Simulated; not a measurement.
Species: Ti, charge 0, triplet.

Wanted: first ionisation energy (Ti+ (quartet) against Ti (triplet)), in eV. Open shells are spin-unrestricted; no spin-orbit coupling. The -DK rows use spin-free X2C, correlate 3s3p of the metal (1s2s2p frozen) and give its partners the cc-pVXZ-DK valence sets. CBS(X,Y): correlation extrapolated as X^-3, Hartree-Fock from the larger set. A bracket is a step between two methods taken in the basis named. The functionals are non-relativistic, so their misses hold any scalar relativity. Open-shell metal atoms are single determinants of the lowest configuration found, not pure terms.

Measured: 6.83 eV (NIST values in pymatgen's periodic table), between the lowest fine-structure levels.

```csv
level,program,first ionisation energy (eV),error against that value
PBE/def2-TZVPD,unnamed code,6.29,-0.54
PBE0/def2-TZVPD,unnamed code,6.22,-0.61
CAM-B3LYP/def2-TZVPD,unnamed code,6.50,-0.33
wB97X-V/def2-TZVPD,unnamed code,6.23,-0.60
wB97M-V/def2-TZVPD,unnamed code,6.42,-0.41
MP2/cc-pwCVTZ-DK,unnamed code,6.56,-0.27
"MP2/CBS(cc-pwCVTZ-DK,cc-pwCVQZ-DK)",unnamed code,6.62,-0.21
CCSD/cc-pwCVQZ-DK,unnamed code,6.68,-0.15
"CCSD/CBS(cc-pwCVTZ-DK,cc-pwCVQZ-DK)",unnamed code,6.68,-0.15
CCSD(T)/cc-pwCVTZ-DK,unnamed code,6.78,-0.05
CCSD(T)/cc-pwCVQZ-DK,unnamed code,6.80,-0.03
CCSDT(Q)/cc-pwCVTZ-DK,unnamed code,6.80,-0.03
"CCSD(T)/CBS(cc-pwCVTZ-DK,cc-pwCVQZ-DK) + [CCSDT(Q) - CCSD(T)]/cc-pwCVTZ-DK",unnamed code,6.83,0.00
```

The program is a code for electronic structure.
